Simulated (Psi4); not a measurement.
hydrogen fluoride (hydrogen fluoride), singlet, at a GFN2-xTB geometry. Base run: HF/3-21G (Psi4 1.11).

Input for Psi4:
```
memory 2 GB

molecule {
0 1
  F    -0.00000000   -0.00000000   -0.09325170
  H     0.00000000    0.00000000    0.83926531
}

set basis 3-21g

energy('scf')
print_variables()
```

Each row names what was changed in the base input (with any setting that the change needs).

```csv
change,ΔE vs base (eV),<S^2>,SCF cycles,dipole (D)
base,0.00,0.000,7,2.17
charge = -1; multiplicity = 2,[?],[?],8,-
charge = 0; multiplicity = 3; reference = restricted open-shell,9.02,-,6,1.73
charge = 1; multiplicity = 4,[?],[?],8,-
charge = 2; multiplicity = 1,48.61,0.000,7,-
reference = unrestricted,0.00,0.000,7,2.17
charge = 0; multiplicity = 5,45.95,6.002,8,5.61
charge = 0; multiplicity = 3,8.97,2.001,7,1.74
charge = 1; multiplicity = 2,13.65,0.752,8,-
charge = 0; multiplicity = 5; reference = restricted open-shell,[?],-,7,5.61
charge = 1; multiplicity = 2; reference = restricted open-shell,13.68,-,7,-
```

**Question.** What belongs in the gaps?

**Answer.** 
- charge = -1; multiplicity = 2, ΔE vs base (eV): 6.86
- charge = -1; multiplicity = 2, <S^2>: 0.751
- charge = 1; multiplicity = 4, ΔE vs base (eV): 27.69
- charge = 1; multiplicity = 4, <S^2>: 3.752
- charge = 0; multiplicity = 5; reference = restricted open-shell, ΔE vs base (eV): 46.04

Open shells are given as the SCF converged; they aren't shown to be the lowest states, and a large step between rows can be another state.

All states are at the same geometry, so the differences are vertical. Another spin state of an ion may lie lower. Anions depend strongly on diffuse functions, and one that lies above the neutral species isn't bound at this level. A row whose <S^2> is well above S(S+1) is a mixture of spin states.
